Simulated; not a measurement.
## Counterpoise correction, worked out

The pair of H$_{2}$S (SMILES S, atoms 1–3) and CS$_{2}$ (SMILES S=C=S, atoms 4–6), both closed shells, in one local arrangement (a lower one may exist), relaxed at PBE0-D4/def2-TZVP:

```
6
angstrom
S -0.1221 -0.1298 -2.3097
H -0.1023 -1.0424 -1.3260
H -0.0495 0.8866 -1.4366
S -0.0526 -1.4435 1.7833
C 0.0913 0.0954 1.6933
S 0.2353 1.6339 1.5957
```

Program: an electronic-structure code. Basis: def2-TZVPPD. Cores are frozen in the correlated methods.

CCSD(T) total energies in eV:

| system | geometry | basis functions | energy |
| --- | --- | --- | --- |
| pair | pair | all | -33536.37676 |
| H$_{2}$S | as in the pair | all (partner as ghosts) | -10855.53657 |
| CS$_{2}$ | as in the pair | all (partner as ghosts) | -22680.78888 |
| H$_{2}$S | as in the pair | its own | -10855.52971 |
| CS$_{2}$ | as in the pair | its own | -22680.77638 |
| H$_{2}$S | free (PBE0-D4 minimum) | its own | -10855.52983 |
| CS$_{2}$ | free (PBE0-D4 minimum) | its own | -22680.77650 |

Task: Work out the interaction energy with and without the counterpoise correction, the superposition error, and the binding energy from the relaxed fragments.

Result: Without correction: -33536.37676 − (-10855.52971) − (-22680.77638) = -0.07067 eV.
With correction (each fragment in the whole basis): -33536.37676 − (-10855.53657) − (-22680.78888) = -0.05131 eV = -1.18 kcal/mol.
The superposition error is the difference, 0.01936 eV, 27 % of the uncorrected value: each fragment borrows its partner's functions.
Deformation from the free shapes: 0.00012 eV for H$_{2}$S and 0.00012 eV for CS$_{2}$.
Binding energy from relaxed fragments: -0.05131 + 0.00012 + 0.00012 = -0.05107 eV = -1.18 kcal/mol (electronic, without zero-point energy; negative means bound). For comparison, the corrected interaction energy by CCSD(T) at an estimated basis limit (MP2 extrapolated from triple and quadruple zeta, plus CCSD(T) − MP2 in triple zeta) is -0.068 eV; triple zeta with the correction binds less.

No T1 diagnostic of these runs exceeds 0.021.

For scale, one of the runs: CCSD(T)/def2-TZVPPD, 224 basis functions, launched by `dft run in.yaml --threads 4 --pin off --events-out ev --progress --plain --max-ram 9574MiB`. The run took 27 s on 4 CPU threads of an Intel Xeon Platinum 8488C (shared host), with 3.2 GiB of host memory at its peak.
